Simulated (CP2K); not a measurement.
# PBE0/TZV2P-MOLOPT-PBE0-GTH (core potential) run of SiH4O (silanol)

Aim: the vertical singlet–triplet gap of SiH4O (silanol) at PBE0/TZV2P-MOLOPT-PBE0-GTH (core potential), from 2 runs. 

The results are computed with CP2K 2026.2.

8 further runs of the same task are left out: 5 that didn't finish, 3 set aside as unsound or not needed. Runs told in other sessions of the task aren't counted.

## 1. The system as given

SiH4O: 6 atoms, total charge 0, spin state singlet. As SMILES, `O[SiH3]`. Geometry: relaxed at PBE0-D4/def2-TZVP.

Bond lengths: O1–Si2 1.648 Å, O1–H3 0.957 Å, Si2–H4 1.489 Å, Si2–H5 1.481 Å, Si2–H6 1.489 Å. Angles: O1–Si2–H4 111.7°, O1–Si2–H5 105.9°, O1–Si2–H6 111.7°, Si2–O1–H3 117.9°, H4–Si2–H5 109.9°, H4–Si2–H6 107.9°, H5–Si2–H6 109.9°.

## 2. The energy at PBE0/TZV2P-MOLOPT-PBE0-GTH (core potential)

gas.inp reads:

```
&global
 project gas
 run_type ENERGY
 print_level MEDIUM
&end global

&force_eval
 method QUICKSTEP
 &dft
  basis_set_file_name BASIS_MOLOPT_UZH
  basis_set_file_name BASIS_ADMM_UZH
  potential_file_name POTENTIAL_UZH
  &qs
   method GPW
   eps_default 1.0E-10
  &end qs
  &mgrid
   cutoff 400
   rel_cutoff 50
   ngrids 4
  &end mgrid
  &poisson
   periodic NONE
   poisson_solver MULTIPOLE
  &end poisson
  &scf
   scf_guess ATOMIC
   eps_scf 1.0E-06
   max_scf 50
   &ot
    minimizer CG
    preconditioner FULL_ALL
   &end ot
   &outer_scf
    eps_scf 1.0E-06
    max_scf 10
   &end outer_scf
  &end scf
  &xc
   &xc_functional
    &pbe
     scale_x 0.75
     scale_c 1.0
    &end pbe
   &end xc_functional
   &hf
    fraction 0.25
    &screening
     eps_schwarz 1.0E-09
    &end screening
    &memory
     max_memory 1050
    &end memory
   &end hf
  &end xc
  &auxiliary_density_matrix_method
   admm_type ADMMS
   exch_correction_func PBEX
  &end auxiliary_density_matrix_method
  &print
   &moments
    periodic F
    reference COM
    max_moment 1
   &end moments
   &mo_cubes
    nlumo 5
    nhomo -1
    write_cube F
   &end mo_cubes
   &hirshfeld OFF
   &end hirshfeld
  &end print
 &end dft
 &subsys
  &cell
   abc 9.2 9.8 9.1
   periodic NONE
  &end cell
  &coord
   UNIT bohr
   O      1.2031886    -1.9469848     0.7917952
   Si    -0.0674632     0.6547901    -0.3533788
   H      0.1305801    -3.0787418     1.7096352
   H     -2.1321780     0.0863605    -2.1784763
   H      2.0040546     2.0123694    -1.6546442
   H     -1.1381820     2.2722067     1.6850688
  &end coord
  &topology
   &center_coordinates
   &end center_coordinates
  &end topology
  &kind O
   basis_set ORB TZV2P-MOLOPT-PBE0-GTH-q6
   basis_set AUX_FIT admm-tzp-q6
   potential GTH-PBE0-q6
  &end kind
  &kind Si
   basis_set ORB TZV2P-MOLOPT-PBE0-GTH-q4
   basis_set AUX_FIT admm-tzp-q4
   potential GTH-PBE0-q4
  &end kind
  &kind H
   basis_set ORB TZV2P-MOLOPT-PBE0-GTH-q1
   basis_set AUX_FIT admm-tzp-q1
   potential GTH-PBE0-q1
  &end kind
 &end subsys
&end force_eval
```

Command:

```
OMP_NUM_THREADS=1 cp2k.psmp -i gas.inp -o gas.out
```

What it wrote:

```text
CP2K| version string:                                       CP2K version 2026.2
[...]
 GLOBAL| Method name                                                        CP2K
[...]
 GLOBAL| Run type                                                         ENERGY
[...]
 DFT| Spin restricted Kohn-Sham (RKS) calculation                            RKS
 DFT| Multiplicity                                                             1
[...]
 DFT| Charge                                                                   0
[...]
 FUNCTIONAL| PBE:
 QS| Method:                                                                 GPW
[...]
 QS| Density cutoff [a.u.]:                                                200.0
[...]
 QS| Relative density cutoff [a.u.]:                                        25.0
[...]
                             - Atoms:                                          6
[...]
                             - Spherical basis functions:                    114
[...]
 Number of electrons:                                                         14
[...]
     1 OT CG       0.15E+00    2.2     0.15313731       -21.3180953986 -2.13E+01
[...]
    18 OT CG       0.14E+00    1.7     0.00000054       -22.3447879352 -6.83E-11
  *** SCF run converged in    18 steps ***
[...]
  Overlap energy of the core charge distribution:               0.00000008930178
  Self energy of the core charge distribution:                -56.91144334646335
  Core Hamiltonian energy:                                     16.06076196820642
  Hartree energy:                                              24.66051692727571
  Exchange-correlation energy:                                 -4.73169660905325
  Hartree-Fock Exchange energy:                                -1.42292696446385
  Total energy:                                               -22.34478793519653
[...]
                     Mulliken Population Analysis
 #  Atom  Element  Kind  Atomic population                           Net charge
       1     O        1          6.385342                             -0.385342
       2     Si       2          3.528077                              0.471923
       3     H        3          0.870346                              0.129654
       4     H        3          1.074876                             -0.074876
       5     H        3          1.066372                             -0.066372
       6     H        3          1.074988                             -0.074988
 # Total charge                             14.000000                  0.000000
[...]
  Dipole moment [Debye]
    X= -0.1154077E+01 Y= -0.4105857E+00 Z=  0.5322891E+00  Total=      1.3355920
[...]
 WARNING : did not converge in ot_eigensolver
 number of iterations          299  exceeded maximum
 current gradient / target gradient   7.8503195373552052E-004  /    1.0000000000000001E-005
[...]
 HOMO - LUMO gap [eV] :    8.755215
 ENERGY| Total FORCE_EVAL ( QS ) energy [hartree]            -22.344787935196528
[...]
```

Run time: 52 s. Hardware: 1 thread of Arm Neoverse V2, shared host; peak memory 0.85 GiB.

## 3. The triplet, same level

run.inp reads:

```
&GLOBAL
   PROJECT run
   RUN_TYPE ENERGY
   PRINT_LEVEL MEDIUM
&END

&FORCE_EVAL
   METHOD Quickstep
   &DFT
      BASIS_SET_FILE_NAME BASIS_MOLOPT_UZH
      BASIS_SET_FILE_NAME BASIS_ADMM_UZH
      POTENTIAL_FILE_NAME POTENTIAL_UZH
      MULTIPLICITY 3
      UKS T
      &QS
         METHOD GPW
         EPS_DEFAULT 1.0E-10
      &END
      &MGRID
         CUTOFF 400
         REL_CUTOFF 50
         NGRIDS 4
      &END
      &POISSON
         PERIODIC NONE
         POISSON_SOLVER MULTIPOLE
      &END
      &SCF
         SCF_GUESS ATOMIC
         EPS_SCF 1.0E-06
         MAX_SCF 60
         ADDED_MOS 3
         &DIAGONALIZATION
            ALGORITHM STANDARD
         &END
         &MIXING
            METHOD DIRECT_P_MIXING
            ALPHA 0.4
         &END
      &END
      &XC
         &XC_FUNCTIONAL
            &PBE
               SCALE_X 0.75
               SCALE_C 1.0
            &END
         &END
         &HF
            FRACTION 0.25
            &SCREENING
               EPS_SCHWARZ 1.0E-09
            &END
            &MEMORY
               MAX_MEMORY 1050
            &END
         &END
      &END
      &AUXILIARY_DENSITY_MATRIX_METHOD
         ADMM_TYPE ADMMS
         EXCH_CORRECTION_FUNC PBEX
      &END
      &PRINT
         &MOMENTS
            PERIODIC F
            REFERENCE COM
            MAX_MOMENT 1
         &END
         &MO ON
            ENERGIES T
            OCCUPATION_NUMBERS T
            NDIGITS 6
            &EACH
               QS_SCF 0
            &END
            ADD_LAST NUMERIC
         &END
         &HIRSHFELD OFF
         &END
      &END
   &END
   &SUBSYS
      &CELL
         ABC 9.2 9.8 9.1
         PERIODIC NONE
      &END
      &COORD
         O      0.636700    -1.030300     0.419000
         Si    -0.035700     0.346500    -0.187000
         H      0.069100    -1.629200     0.904700
         H     -1.128300     0.045700    -1.152800
         H      1.060500     1.064900    -0.875600
         H     -0.602300     1.202400     0.891700
      &END
      &TOPOLOGY
         &CENTER_COORDINATES
         &END
      &END
      &KIND O
         BASIS_SET ORB TZV2P-MOLOPT-PBE0-GTH-q6
         BASIS_SET AUX_FIT admm-tzp-q6
         POTENTIAL GTH-PBE0-q6
      &END
      &KIND Si
         BASIS_SET ORB TZV2P-MOLOPT-PBE0-GTH-q4
         BASIS_SET AUX_FIT admm-tzp-q4
         POTENTIAL GTH-PBE0-q4
      &END
      &KIND H
         BASIS_SET ORB TZV2P-MOLOPT-PBE0-GTH-q1
         BASIS_SET AUX_FIT admm-tzp-q1
         POTENTIAL GTH-PBE0-q1
      &END
   &END
&END
```

Command:

```
OMP_NUM_THREADS=1 cp2k.psmp -i run.inp > run.out 2>&1
```

What it wrote, cut to the lines that bear on the results:

```text
CP2K| version string:                                       CP2K version 2026.2
[...]
 GLOBAL| Method name                                                        CP2K
[...]
 GLOBAL| Run type                                                         ENERGY
[...]
 DFT| Spin unrestricted (spin-polarized) Kohn-Sham calculation               UKS
 DFT| Multiplicity                                                             3
[...]
 DFT| Charge                                                                   0
[...]
 FUNCTIONAL| PBE:
 QS| Method:                                                                 GPW
[...]
 QS| Density cutoff [a.u.]:                                                200.0
[...]
 QS| Relative density cutoff [a.u.]:                                        25.0
[...]
                             - Atoms:                                          6
[...]
                             - Spherical basis functions:                    114
[...]
 Number of electrons:                                                          8
[...]
     1 P_Mix/Diag. 0.40E+00    4.8     1.63057640       -20.9604235539 -2.10E+01
[...]
    32 DIIS/Diag.  0.16E-06    4.4     0.00000049       -22.0971041193 -7.21E-13
  *** SCF run converged in    32 steps ***
[...]
  Overlap energy of the core charge distribution:               0.00000008930178
  Self energy of the core charge distribution:                -56.91144334646335
  Core Hamiltonian energy:                                     15.97568873014072
  Hartree energy:                                              24.84653315697248
  Exchange-correlation energy:                                 -4.62749934578329
  Hartree-Fock Exchange energy:                                -1.38038340344486
  Total energy:                                               -22.09710411927653
[...]
  Ideal and single determinant S**2 :                    2.000000       2.010319
[...]
                     Mulliken Population Analysis
 #  Atom  Element  Kind  Atomic population (alpha,beta) Net charge  Spin moment
       1     O        1         3.043825     2.727694     0.228480     0.316131
[...]
  Dipole moment [Debye]
    X= -0.6656341E+00 Y=  0.4493544E-01 Z=  0.1312224E+00  Total=      0.6799318
 ENERGY| Total FORCE_EVAL ( QS ) energy [hartree]            -22.097104119276530
[...]
```

Run time: 2.4 min. Hardware: 1 thread of Arm Neoverse V2, shared host; peak memory 1.1 GiB.

## 4. What came out

Level: PBE0/TZV2P-MOLOPT-PBE0-GTH (core potential).

| quantity | value |
| --- | --- |
| singlet: total energy | -22.34479 Eh |
| singlet: dipole moment | 1.34 D |
| singlet: HOMO energy | -8.71 eV |
| singlet: LUMO energy | 0.04 eV |
| singlet: HOMO–LUMO gap | 8.76 eV |
| triplet: total energy | -22.09710 Eh |
| triplet: dipole moment | 0.68 D |
| triplet: HOMO energy (highest over α and β) | -2.54 eV |
| triplet: ⟨S²⟩ | 2.010 |
| vertical energy of the triplet above the singlet | 6.740 eV |

**Reading.** At this shape the triplet lies 6.74 eV (155 kcal/mol) above the singlet.
